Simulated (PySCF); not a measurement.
# S2F2 (Thio-thionyl fluoride): PBE0/STO-6G

What is the vertical ionisation energy of S2F2 (Thio-thionyl fluoride) at PBE0/STO-6G? Input form: a Python script.

The calculation is run with PySCF 2.14.0.

8 further runs of the same task are left out: 8 set aside as unsound or not needed.

## Step 1: The structure to begin with

The species is S2F2 (4 atoms), meant as a singlet with charge 0. As SMILES, `FS(F)=S`. Geometry: relaxed at PBE0-D4/def2-TZVP.

Bond lengths: F1–S2 1.606 Å, S2–F3 1.606 Å, S2–S4 1.859 Å. Angles: F1–S2–F3 92.0°, F1–S2–S4 107.9°, F3–S2–S4 107.9°.

## Step 2: The energy at PBE0/STO-6G

input.py

```python
from pyscf import gto, dft

mol = gto.M(
    atom=[
    ('F', (0.734930, 0.336790, 1.199050)),
    ('S', (-0.480890, -0.090070, 0.240730)),
    ('F', (0.313460, -1.382440, -0.286190)),
    ('S', (-0.567510, 1.135710, -1.153590)),
],
    basis='sto-6g',
    max_memory=1860,
    verbose=3,
    spin=0,
    charge=0,
)

myscf = dft.RKS(mol, xc='pbe0')
myscf.conv_tol = 1e-10
myscf.grids.level = 5
myscf.kernel()
if not myscf.converged:
    myscf = myscf.newton().run(myscf.mo_coeff, myscf.mo_occ)

energy = myscf.e_tot
print('Final energy', energy)
```

Run with:

```console
$ OMP_NUM_THREADS=1 python input.py
```

The log of the run:

```text
converged SCF energy = -991.641484524073
Final energy -991.6414845240729
```

Run time: 5.1 s. Hardware: 1 thread of Arm Neoverse V1, shared host; peak memory 0.23 GiB.

## Step 3: The doublet cation, same level

calc.py

```python
from pyscf import gto, dft

mol = gto.M(
    atom='''
F        0.734930       0.336790       1.199050
S       -0.480890      -0.090070       0.240730
F        0.313460      -1.382440      -0.286190
S       -0.567510       1.135710      -1.153590
''',
    charge=1,
    verbose=3,
    basis='sto-6g',
    spin=1,
    max_memory=1860,
)

mf = dft.UKS(mol)
mf.xc = 'pbe0'
mf.conv_tol = 1e-10
mf.grids.level = 5
mf.kernel()
if not mf.converged:
    mf = mf.newton().run(mf.mo_coeff, mf.mo_occ)

energy = mf.e_tot
print('E(%s) = %.9f' % ('PBE0', energy))
```

Run with:

```console
$ OMP_NUM_THREADS=1 python calc.py
```

The log of the run:

```text
WARN: HOMO -0.289425663201601 >= LUMO -0.289425663201602

converged SCF energy = -991.412311481763  <S^2> = 0.75324309  2S+1 = 2.0032405
E(PBE0) = -991.412311482
```

Run time: 9.3 s. Hardware: 1 thread of Arm Neoverse V1, shared host; peak memory 0.24 GiB.

## Step 4: Outcome

At PBE0/STO-6G:

| quantity | value |
| --- | --- |
| singlet S2F2: total energy | -991.64148 Eh |
| singlet S2F2: dipole moment | 1.72 D |
| singlet S2F2: HOMO energy | -2.89 eV |
| singlet S2F2: LUMO energy | 3.12 eV |
| singlet S2F2: HOMO–LUMO gap | 6.01 eV |
| doublet cation: total energy | -991.41231 Eh |
| doublet cation: HOMO energy (highest over α and β) | -12.94 eV |
| doublet cation: LUMO energy (lowest over α and β) | -9.50 eV |
| doublet cation: ⟨S²⟩ | 0.753 |
| vertical ionisation energy (to the doublet cation) | 6.236 eV |

Removing an electron at fixed nuclei costs 6.24 eV (602 kJ/mol). −ε(HOMO) before ionisation, 2.89 eV, is 3.35 eV below this ionisation energy. In a minimal basis such a difference can be off by several eV, whatever the method. Mulliken charges (singlet S2F2) run from -0.22 on S4 to +0.57 on S2; they depend strongly on the basis. Mulliken charges (doublet cation) run from -0.05 on F1 to +0.75 on S2.
